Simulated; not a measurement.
in.yaml

```yaml
crystal:
  periodic: [false, false, false]
  atoms:
    - {symbol: Al, position_ang: [0.000000, 0.000000, 0.000000]}
    - {symbol: C, position_ang: [0.000000, 0.000000, 3.215000]}
basis:
  gaussian: {orbitals: 6-31G}
magnetization: {spin_polarized: true, initial_magnetization: 3}
correlation: {method: bccd, electrons: outside_noble_gas}
```

```sh
$ dft run in.yaml --threads 1 --pin off --events-out ev --progress --plain --max-ram 2393MiB
```

Log:

```
265 factors; integrals over basis functions are off by at most 1.9e-4 eV
mean field evaluation 1: about -7605.0071 eV, gradient 1.1e1 eV
mean field evaluation 2: about -7605.0280 eV, gradient 1.0e1 eV
mean field evaluation 4: about -7606.4686 eV, gradient 1.7e0 eV
mean field evaluation 8: about -7606.8543 eV, gradient 2.6e-1 eV
mean field evaluation 16: about -7606.8515 eV, gradient 2.5e-6 eV
mean field evaluation 32: about -7606.8515 eV, gradient 5.9e-3 eV
mean field evaluation 64: about -7606.5457 eV, gradient 2.3e-2 eV
mean field evaluation 96: about -7606.5454 eV, gradient 2.6e-1 eV
mean field evaluation 128: about -7606.5453 eV, gradient 3.6e-3 eV
mean field evaluation 160: about -7606.8518 eV, gradient 1.2e-1 eV
...
cycle   7  -2.13610587 eV  change    3.1e-4 eV  update   7.1e-4
cycle   8  -2.13571161 eV  change    3.9e-4 eV  update   4.2e-4
cycle   9  -2.13552618 eV  change    1.9e-4 eV  update   2.2e-4
cycle  10  -2.13542579 eV  change    1.0e-4 eV  update   1.4e-4
cycle  11  -2.13540522 eV  change    2.1e-5 eV  update   8.6e-5
cycle  12  -2.13536059 eV  change    4.5e-5 eV  update   4.7e-5
cycle  13  -2.13534333 eV  change    1.7e-5 eV  update   2.5e-5
cycle  14  -2.13532621 eV  change    1.7e-5 eV  update   1.5e-5
cycle  15  -2.13531583 eV  change    1.0e-5 eV  update   1.0e-5
cycle  16  -2.13531413 eV  change    1.7e-6 eV  update   4.7e-6
WARN: the results are in doubt because among natural orbitals full CI differs from the method by -0.169 eV
Total energy: -7608.98683573 eV, -279.6251086566 hartree
In doubt: among natural orbitals full CI differs from the method by -0.169 eV
```

Ran on 1 thread of Arm Neoverse N1, shared host: 2.8 s wall, 0.15 GiB peak host memory.
